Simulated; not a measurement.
# Nudged elastic band run: CH8BP

input.yaml

```yaml
crystal:
  periodic: [false, false, false]
  atoms:
    - { symbol: B, position_ang: [0.025629, 0.10996, 0.386911] }
    - { symbol: C, position_ang: [0.086434, 0.451934, 1.90992] }
    - { symbol: H, position_ang: [-0.830611, 0.239212, 2.469823] }
    - { symbol: H, position_ang: [0.948552, 0.031457, 2.439208] }
    - { symbol: H, position_ang: [0.218202, 1.550306, 1.945847] }
    - { symbol: H, position_ang: [1.02979, -0.062357, -0.243783] }
    - { symbol: H, position_ang: [-1.015277, 0.110132, -0.206415] }
    - { symbol: P, position_ang: [-0.236945, -3.359683, 0.608766] }
    - { symbol: H, position_ang: [-0.660614, -2.667885, -0.560774] }
    - { symbol: H, position_ang: [1.007274, -2.669446, 0.674235] }
    - { symbol: H, position_ang: [-0.890933, -2.452329, 1.490963] }
basis:
  gaussian: { orbitals: "6-31G*" }
hamiltonian:
  xc: b3lyp
  dispersion: d4
neb:
  order_check: false
  images: 7
  f_tol: 0.05
  max_iterations: 60
  final_atoms:
    - { symbol: B, position_ang: [0.20433237, -0.86442385, -0.45759352] }
    - { symbol: C, position_ang: [-0.2672112, 0.36666019, 2.78062567] }
    - { symbol: H, position_ang: [-0.85556678, 0.90484582, 3.52886339] }
    - { symbol: H, position_ang: [0.7848458, 0.35816937, 3.07964207] }
    - { symbol: H, position_ang: [-0.3657375, 0.86905572, 1.81341287] }
    - { symbol: H, position_ang: [1.2522323, -0.32524554, -0.27775635] }
    - { symbol: H, position_ang: [-0.75385781, -0.22627933, -0.76830359] }
    - { symbol: P, position_ang: [0.00679673, -2.67853338, -0.01995696] }
    - { symbol: H, position_ang: [-0.89476101, -3.17863225, -0.98855913] }
    - { symbol: H, position_ang: [1.20193258, -3.28346952, -0.47468647] }
    - { symbol: H, position_ang: [-0.6315045, -0.66084622, 2.69901302] }
  initial_path:
    images:
      - { positions_ang: [[0.025629, 0.10996, 0.386911], [0.086434, 0.451934, 1.90992], [-0.830611, 0.239212, 2.469823], [0.948552, 0.031457, 2.439208], [0.218202, 1.550306, 1.945847], [1.02979, -0.062357, -0.243783], [-1.015277, 0.110132, -0.206415], [-0.236945, -3.359683, 0.608766], [-0.660614, -2.667885, -0.560774], [1.007274, -2.669446, 0.674235], [-0.890933, -2.452329, 1.490963]] }
      - { positions_ang: [[0.01530244, 0.08165677, 0.28945264], [0.0619449, 0.33991922, 1.91920503], [-0.87418202, 0.09915513, 2.43258415], [0.90364337, -0.14956653, 2.40901763], [0.21459617, 1.42006452, 2.03772432], [1.02569297, -0.04371964, -0.33288147], [-1.02328072, 0.07683698, -0.30372558], [-0.24310901, -3.04059396, 0.63210229], [-0.69987268, -2.71936985, -0.50516148], [1.00636122, -2.65486582, 0.77368823], [-0.70559564, -2.12821582, 1.56269525]] }
      - { positions_ang: [[0.00497588, 0.05335353, 0.19199428], [0.03745581, 0.22790444, 1.92849006], [-0.91775303, -0.04090174, 2.3953453], [0.85873474, -0.33059006, 2.37882726], [0.21099034, 1.28982305, 2.12960164], [1.02159594, -0.02508229, -0.42197994], [-1.03128443, 0.04354195, -0.40103616], [-0.24927303, -2.72150491, 0.65543857], [-0.73913136, -2.77085469, -0.44954895], [1.00544844, -2.64028563, 0.87314145], [-0.52025829, -1.80410264, 1.6344275]] }
      - { positions_ang: [[-0.00535068, 0.0250503, 0.09453593], [0.01296671, 0.11588966, 1.93777509], [-0.96132405, -0.18095861, 2.35810645], [0.81382611, -0.5116136, 2.34863689], [0.20738451, 1.15958157, 2.22147896], [1.0174989, -0.00644493, -0.51107841], [-1.03928815, 0.01024693, -0.49834675], [-0.25543704, -2.40241587, 0.67877486], [-0.77839004, -2.82233954, -0.39393643], [1.00453566, -2.62570545, 0.97259468], [-0.33492093, -1.47998946, 1.70615975]] }
      - { positions_ang: [[-0.01567724, -0.00325294, -0.00292243], [-0.01152239, 0.00387488, 1.94706012], [-1.00489506, -0.32101548, 2.3208676], [0.76891748, -0.69263713, 2.31844652], [0.20377868, 1.02934009, 2.31335628], [1.01340187, 0.01219243, -0.60017688], [-1.04729187, -0.0230481, -0.59565733], [-0.26160105, -2.08332682, 0.70211114], [-0.81764873, -2.87382438, -0.33832391], [1.00362288, -2.61112527, 1.07204791], [-0.14958358, -1.15587628, 1.77789199]] }
      - { positions_ang: [[0.03932517, -0.21854567, -0.1165902], [-0.07544459, 0.0945712, 2.1554515], [-0.96756299, -0.01455016, 2.62286655], [0.77289956, -0.4299355, 2.50874541], [0.06139964, 0.989269, 2.18837043], [1.07310948, -0.07216707, -0.51957175], [-0.97393335, -0.07385591, -0.63881889], [-0.19450161, -2.23212846, 0.52159411], [-0.8369268, -2.95002635, -0.50088271], [1.05320031, -2.77921133, 0.68536431], [-0.27006381, -1.03211877, 2.00817225]] }
      - { positions_ang: [[0.09432757, -0.43383839, -0.23025798], [-0.13936679, 0.18526753, 2.36384289], [-0.93023092, 0.29191517, 2.9248655], [0.77688164, -0.16723388, 2.6990443], [-0.08097941, 0.9491979, 2.06338457], [1.13281709, -0.15652656, -0.43896662], [-0.90057484, -0.12466371, -0.68198046], [-0.12740216, -2.3809301, 0.34107709], [-0.85620487, -3.02622832, -0.66344152], [1.10277773, -2.94729739, 0.29868072], [-0.39054404, -0.90836125, 2.23845251]] }
      - { positions_ang: [[0.14932997, -0.64913112, -0.34392575], [-0.203289, 0.27596386, 2.57223428], [-0.89289885, 0.59838049, 3.22686445], [0.78086372, 0.09546774, 2.88934318], [-0.22335845, 0.90912681, 1.93839872], [1.1925247, -0.24088605, -0.35836149], [-0.82721633, -0.17547152, -0.72514202], [-0.06030271, -2.52973174, 0.16056006], [-0.87548294, -3.10243028, -0.82600032], [1.15235515, -3.11538346, -0.08800288], [-0.51102427, -0.78460373, 2.46873276]] }
      - { positions_ang: [[0.20433237, -0.86442385, -0.45759352], [-0.2672112, 0.36666019, 2.78062567], [-0.85556678, 0.90484582, 3.52886339], [0.7848458, 0.35816937, 3.07964207], [-0.3657375, 0.86905572, 1.81341287], [1.2522323, -0.32524554, -0.27775635], [-0.75385781, -0.22627933, -0.76830359], [0.00679673, -2.67853338, -0.01995696], [-0.89476101, -3.17863225, -0.98855913], [1.20193258, -3.28346952, -0.47468647], [-0.6315045, -0.66084622, 2.69901302]] }
```

Run as:

```bash
$ dft run input.yaml --threads 1 --pin off --max-ram 2048MiB --backend cpu --events-out ev --progress --plain --runs-dir out
```

Output, in part (warnings, iteration lines, the closing report on the highest movable image, with atoms numbered from 0):

```
NEB end point (image 0): max|allowed force component| = 2.600e-2 eV/Å (the criterion of neb.relax_end_points is 1.000e-2)
NEB end point (image 8): max|allowed force component| = 2.004e-2 eV/Å (the criterion of neb.relax_end_points is 1.000e-2)
NEB iter   1: max|band force component| = 2.119e1 eV/Å  barrier→ = 5.2759 eV  barrier← = 5.6145 eV  Δτ_max = 0.1988 Å  (213 SCF iters)
NEB iter   2: max|band force component| = 3.249e0 eV/Å  barrier→ = 3.1940 eV  barrier← = 3.5326 eV  Δτ_max = 0.2000 Å  (182 SCF iters)
NEB iter   3: max|band force component| = 2.256e0 eV/Å  barrier→ = 2.4771 eV  barrier← = 2.8157 eV  Δτ_max = 0.2000 Å  (184 SCF iters)
NEB iter   4: max|band force component| = 1.658e0 eV/Å  barrier→ = 2.0761 eV  barrier← = 2.4147 eV  Δτ_max = 0.2000 Å  (183 SCF iters)
NEB iter   5: max|band force component| = 1.091e0 eV/Å  barrier→ = 1.5464 eV  barrier← = 1.8850 eV  Δτ_max = 0.1982 Å  (187 SCF iters)
NEB iter   6: max|band force component| = 3.773e0 eV/Å  barrier→ = 1.7669 eV  barrier← = 2.1056 eV  Δτ_max = 0.0991 Å  (180 SCF iters)
NEB iter   7: max|band force component| = 1.390e0 eV/Å  barrier→ = 1.7006 eV  barrier← = 2.0392 eV  Δτ_max = 0.0931 Å  (176 SCF iters)
NEB iter   8: max|band force component| = 7.998e-1 eV/Å  barrier→ = 1.4347 eV  barrier← = 1.7733 eV  Δτ_max = 0.1136 Å  (182 SCF iters)
NEB iter   9: max|band force component| = 1.898e0 eV/Å  barrier→ = 1.2637 eV  barrier← = 1.6024 eV  CI = image 3  Δτ_max = 0.2000 Å  (179 SCF iters)
NEB iter  10: max|band force component| = 7.978e-1 eV/Å  barrier→ = 1.6455 eV  barrier← = 1.9841 eV  CI = image 3  Δτ_max = 0.2000 Å  (184 SCF iters)
NEB iter  11: max|band force component| = 1.712e0 eV/Å  barrier→ = 1.8396 eV  barrier← = 2.1782 eV  CI = image 3  Δτ_max = 0.0904 Å  (186 SCF iters)
NEB iter  12: max|band force component| = 6.040e-1 eV/Å  barrier→ = 1.7801 eV  barrier← = 2.1187 eV  CI = image 3  Δτ_max = 0.0928 Å  (186 SCF iters)
NEB iter  13: max|band force component| = 7.910e-1 eV/Å  barrier→ = 1.6880 eV  barrier← = 2.0267 eV  CI = image 3  Δτ_max = 0.1016 Å  (180 SCF iters)
NEB iter  14: max|band force component| = 1.243e0 eV/Å  barrier→ = 1.5148 eV  barrier← = 1.8534 eV  CI = image 3  Δτ_max = 0.1932 Å  (182 SCF iters)
NEB iter  15: max|band force component| = 1.953e0 eV/Å  barrier→ = 1.3326 eV  barrier← = 1.6712 eV  CI = image 3  Δτ_max = 0.0976 Å  (183 SCF iters)
NEB iter  16: max|band force component| = 7.159e-1 eV/Å  barrier→ = 1.2197 eV  barrier← = 1.5583 eV  CI = image 3  Δτ_max = 0.0464 Å  (179 SCF iters)
NEB iter  17: max|band force component| = 2.634e-1 eV/Å  barrier→ = 1.1904 eV  barrier← = 1.5290 eV  CI = image 3  Δτ_max = 0.0720 Å  (176 SCF iters)
NEB iter  18: max|band force component| = 7.953e-2 eV/Å  barrier→ = 1.1765 eV  barrier← = 1.5152 eV  CI = image 3  Δτ_max = 0.0941 Å  (175 SCF iters)
NEB iter  19: max|band force component| = 1.077e-1 eV/Å  barrier→ = 1.1708 eV  barrier← = 1.5095 eV  CI = image 3  Δτ_max = 0.0469 Å  (174 SCF iters)
NEB iter  20: max|band force component| = 1.705e-1 eV/Å  barrier→ = 1.1672 eV  barrier← = 1.5058 eV  CI = image 3  Δτ_max = 0.0234 Å  (182 SCF iters)
NEB iter  21: max|band force component| = 8.538e-2 eV/Å  barrier→ = 1.1654 eV  barrier← = 1.5040 eV  CI = image 3  Δτ_max = 0.0469 Å  (161 SCF iters)
NEB iter  22: max|band force component| = 6.297e-2 eV/Å  barrier→ = 1.1621 eV  barrier← = 1.5007 eV  CI = image 3  Δτ_max = 0.0937 Å  (168 SCF iters)
NEB iter  23: max|band force component| = 3.840e-2 eV/Å  barrier→ = 1.1574 eV  barrier← = 1.4961 eV  CI = image 3  Δτ_max = 0.0892 Å  (179 SCF iters)
NEB iter  24: max|band force component| = 1.395e-1 eV/Å  barrier→ = 1.1554 eV  barrier← = 1.4940 eV  CI = image 3  Δτ_max = 0.0939 Å  (26 SCF iters)
NEB iter  25: max|band force component| = 4.778e-2 eV/Å  barrier→ = 1.1550 eV  barrier← = 1.4937 eV  CI = image 3  Δτ_max = 0.0570 Å  (326 SCF iters)
NEB iter  26: max|band force component| = 1.118e-1 eV/Å  barrier→ = 1.1567 eV  barrier← = 1.4953 eV  CI = image 3  Δτ_max = 0.0286 Å  (26 SCF iters)
NEB iter  27: max|band force component| = 3.528e-1 eV/Å  barrier→ = 1.1558 eV  barrier← = 1.4944 eV  CI = image 3  Δτ_max = 0.0143 Å  (169 SCF iters)
NEB iter  28: max|band force component| = 8.554e-2 eV/Å  barrier→ = 1.1553 eV  barrier← = 1.4939 eV  CI = image 3  Δτ_max = 0.0214 Å  (152 SCF iters)
NEB iter  29: max|band force component| = 2.669e-2 eV/Å  barrier→ = 1.1550 eV  barrier← = 1.4937 eV  CI = image 3  Δτ_max = 0.0000 Å  (312 SCF iters)
Total energy: -11130.90755622 eV, -409.0533078910 hartree
Atom 0 at    -0.134231    -0.490974     0.412258 Å, force     0.001052    -0.004422    -0.013732 eV/Å
Atom 1 at    -0.008334     0.235430     2.017357 Å, force    -0.002969    -0.006774     0.001592 eV/Å
Atom 2 at    -0.875495     0.127762     2.675275 Å, force     0.000584     0.000010     0.000657 eV/Å
Atom 3 at     0.908373     0.019500     2.573104 Å, force     0.000661     0.000512     0.000784 eV/Å
Atom 4 at     0.034811     1.272713     1.675821 Å, force     0.000422    -0.001407    -0.001443 eV/Å
Atom 5 at     0.895962    -0.308486    -0.154375 Å, force     0.000120     0.000280     0.000546 eV/Å
Atom 6 at    -1.198388    -0.173331    -0.024080 Å, force    -0.000532     0.001952     0.000628 eV/Å
Atom 7 at    -0.420528    -2.656535     0.503630 Å, force     0.012950    -0.000251     0.008351 eV/Å
Atom 8 at    -0.329385    -2.589046    -0.911746 Å, force    -0.002344     0.007850    -0.000260 eV/Å
Atom 9 at     0.951175    -3.013097     0.661708 Å, force    -0.004355    -0.005051    -0.001780 eV/Å
Atom 10 at    -0.142459    -1.142634     1.485748 Å, force    -0.005589     0.007301     0.004656 eV/Å
Dipole moment:     0.149742     0.108079     0.225916 e Å
```

The run converged. The band force fell under the threshold earlier too, but the program's further tests of the path sent the band on. A vibrational analysis at the climbing image gives one clearly imaginary mode, 1031i cm⁻¹: a first-order saddle point. The orbitals stay closed-shell, which can raise the energy where a bond breaks towards radicals; this wasn't checked here.

Final band (atoms are numbered from 1 in the order of the input):

| image | path coordinate (Å) | energy (eV) | B1–C2 (Å) | P8–H11 (Å) | B1–P8 (Å) |
| --- | --- | --- | --- | --- | --- |
| 0 | 0.00 | 0.00 | 1.56 | 1.42 | 3.49 |
| 1 | 0.82 | 0.01 | 1.56 | 1.43 | 3.37 |
| 2 | 1.63 | 0.21 | 1.58 | 1.45 | 2.78 |
| 3 | 2.45 | 1.16 | 1.77 | 1.83 | 2.19 |
| 4 | 3.15 | 0.31 | 2.26 | 2.30 | 1.98 |
| 5 | 3.86 | -0.02 | 2.70 | 2.57 | 1.93 |
| 6 | 4.56 | -0.22 | 3.02 | 2.80 | 1.90 |
| 7 | 5.27 | -0.32 | 3.35 | 3.13 | 1.88 |
| 8 | 5.98 | -0.34 | 3.50 | 3.45 | 1.88 |

The run took 8.5 min on 1 thread of Arm Neoverse V1, with other jobs on the host, peak memory 0.13 GiB.
